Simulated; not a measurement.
## Nudged elastic band run: CH₆BCl

Input:

```yaml
crystal:
  periodic: [false, false, false]
  atoms:
    - { symbol: B, position_ang: [-0.220302, 0.548507, 0.211317] }
    - { symbol: Cl, position_ang: [-0.269004, 0.449087, 1.975073] }
    - { symbol: H, position_ang: [0.850468, 0.869694, -0.266835] }
    - { symbol: C, position_ang: [-1.473038, 0.239157, -0.661552] }
    - { symbol: H, position_ang: [-2.38599, -0.032316, -0.098665] }
    - { symbol: H, position_ang: [-1.689875, 1.116249, -1.312867] }
    - { symbol: H, position_ang: [-1.223593, -0.58199, -1.371324] }
    - { symbol: H, position_ang: [0.587231, -2.890201, 0.324493] }
    - { symbol: H, position_ang: [0.467305, -2.388786, 0.89596] }
basis:
  gaussian: { orbitals: def2-SVP }
hamiltonian:
  xc: pbe
  dispersion: d4
neb:
  order_check: false
  images: 5
  f_tol: 0.03
  max_iterations: 60
  initial_path: linear
  final_atoms:
    - { symbol: B, position_ang: [0.01536134, -0.41702849, -0.30889894] }
    - { symbol: Cl, position_ang: [-0.06066554, -0.14180623, 2.42244277] }
    - { symbol: H, position_ang: [0.99612524, 0.2875854, -0.45179128] }
    - { symbol: C, position_ang: [-1.41302689, 0.01807738, -0.75850344] }
    - { symbol: H, position_ang: [-2.24746027, -0.56558474, -0.3242598] }
    - { symbol: H, position_ang: [-1.61007646, 1.10322869, -0.65004845] }
    - { symbol: H, position_ang: [-1.42397362, -0.18450468, -1.8588498] }
    - { symbol: H, position_ang: [0.23229654, -1.59466938, -0.00932655] }
    - { symbol: H, position_ang: [0.15462166, -1.17589695, 1.6348355] }
```

Launched with:

```bash
$ dft run input.yaml --threads 1 --pin off --max-ram 2048MiB --backend cpu --events-out ev --progress --plain --runs-dir out
```

Output, in part (warnings, iteration lines, the closing report on the highest movable image, with atoms numbered from 0):

```
NEB end point (image 0): max|allowed force component| = 2.649e-2 eV/Å (the criterion of neb.relax_end_points is 1.000e-2)
NEB end point (image 6): max|allowed force component| = 2.249e-2 eV/Å (the criterion of neb.relax_end_points is 1.000e-2)
NEB iter   1: max|band force component| = 3.571e0 eV/Å  barrier→ = 3.1962 eV  barrier← = 2.3352 eV  Δτ_max = 0.2000 Å  (181 SCF iters)
NEB iter   2: max|band force component| = 2.519e0 eV/Å  barrier→ = 1.7202 eV  barrier← = 0.8592 eV  Δτ_max = 0.2000 Å  (154 SCF iters)
NEB iter   3: max|band force component| = 3.446e0 eV/Å  barrier→ = 1.1795 eV  barrier← = 0.3185 eV  Δτ_max = 0.1001 Å  (152 SCF iters)
NEB iter   4: max|band force component| = 8.458e-1 eV/Å  barrier→ = 0.9498 eV  barrier← = 0.0888 eV  Δτ_max = 0.1999 Å  (138 SCF iters)
NEB iter   5: max|band force component| = 4.838e-1 eV/Å  barrier→ = 0.9286 eV  barrier← = 0.0676 eV  CI = image 5  Δτ_max = 0.1127 Å  (136 SCF iters)
NEB iter   6: max|band force component| = 6.124e-1 eV/Å  barrier→ = 0.9232 eV  barrier← = 0.0623 eV  CI = image 5  Δτ_max = 0.0560 Å  (136 SCF iters)
NEB iter   7: max|band force component| = 9.120e-2 eV/Å  barrier→ = 0.9229 eV  barrier← = 0.0619 eV  CI = image 5  Δτ_max = 0.0344 Å  (139 SCF iters)
NEB iter   8: max|band force component| = 7.655e-2 eV/Å  barrier→ = 0.9226 eV  barrier← = 0.0616 eV  CI = image 5  Δτ_max = 0.0395 Å  (142 SCF iters)
NEB iter   9: max|band force component| = 3.602e-2 eV/Å  barrier→ = 0.9225 eV  barrier← = 0.0615 eV  CI = image 5  Δτ_max = 0.0465 Å  (140 SCF iters)
NEB iter  10: max|band force component| = 2.086e-2 eV/Å  barrier→ = 0.9225 eV  barrier← = 0.0615 eV  CI = image 5  Δτ_max = 0.0000 Å  (262 SCF iters)
Total energy: -14319.80669274 eV, -526.2431896447 hartree
Atom 0 at     0.011512    -0.343498    -0.026585 Å, force    -0.002245    -0.008031     0.002303 eV/Å
Atom 1 at    -0.286405     0.653466     1.980275 Å, force     0.000566    -0.002841    -0.000103 eV/Å
Atom 2 at     1.065243     0.144228    -0.372640 Å, force     0.000443     0.003045    -0.004143 eV/Å
Atom 3 at    -1.342212    -0.255763    -0.816602 Å, force    -0.003224     0.003543     0.007987 eV/Å
Atom 4 at    -2.219833    -0.642128    -0.262166 Å, force    -0.001220    -0.000317    -0.003315 eV/Å
Atom 5 at    -1.559425     0.779003    -1.150506 Å, force     0.000327     0.003956    -0.001007 eV/Å
Atom 6 at    -1.235497    -0.871416    -1.738334 Å, force     0.003242    -0.003692    -0.005186 eV/Å
Atom 7 at     0.209492    -1.450135     0.585195 Å, force     0.000575     0.000242     0.001584 eV/Å
Atom 8 at     0.000325    -0.684357     1.496964 Å, force     0.001535     0.004094     0.001881 eV/Å
Dipole moment:    -0.070800    -0.192015    -0.029734 e Å
```

The forces met the threshold. Another band between the same ends (5 images) ends at a top of the same energy, where a vibrational analysis finds 1 clearly imaginary mode. The orbitals stay closed-shell, which can raise the energy where a bond breaks towards radicals; this wasn't checked here.

Final band (atoms are numbered from 1 in the order of the input):

| image | path coordinate (Å) | energy (eV) | B1–Cl2 (Å) | H8–H9 (Å) | B1–H8 (Å) |
| --- | --- | --- | --- | --- | --- |
| 0 | 0.00 | 0.00 | 1.77 | 0.77 | 3.53 |
| 1 | 0.60 | 0.01 | 1.77 | 0.77 | 3.10 |
| 2 | 1.20 | 0.04 | 1.77 | 0.77 | 2.60 |
| 3 | 1.80 | 0.18 | 1.80 | 0.77 | 2.06 |
| 4 | 2.40 | 0.50 | 1.91 | 0.84 | 1.52 |
| 5 | 3.00 | 0.92 | 2.26 | 1.21 | 1.28 |
| 6 | 3.60 | 0.86 | 2.75 | 1.70 | 1.23 |

The run took 51 s on 1 thread of Intel(R) Xeon(R) 6975P-C (Granite Rapids) (shared host), peak memory 0.16 GiB.
